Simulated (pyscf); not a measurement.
Single points on ωB97X-D3(BJ)/def2-SVP structures (PySCF, gas phase).

**Question.** For the elementary gas-phase step H₂C=NH + hydrogen (H₂) → methylamine (H₃C–NH₂) (singlet surface; H–H broken, C–H, H–N formed), what barrier and reaction energy does ωB97M-D3(BJ)/def2-TZVP give, measured from the separated reactants?

**Answer.** ΔE‡ = 75.6 kcal/mol, ΔE = -33.9 kcal/mol. Zero-point energy shifts the barrier by +3.0 kcal/mol. It is an addition across a multiple bond or ene-type step, with an imaginary mode of 2406i cm⁻¹. From the product side, CH₃• + NH₂• lies, by one bond made or cut, 17.2 kcal/mol under this saddle at ωB97M-D3(BJ)/def2-TZVP. One saddle was located; it need not be the lowest between these sides.
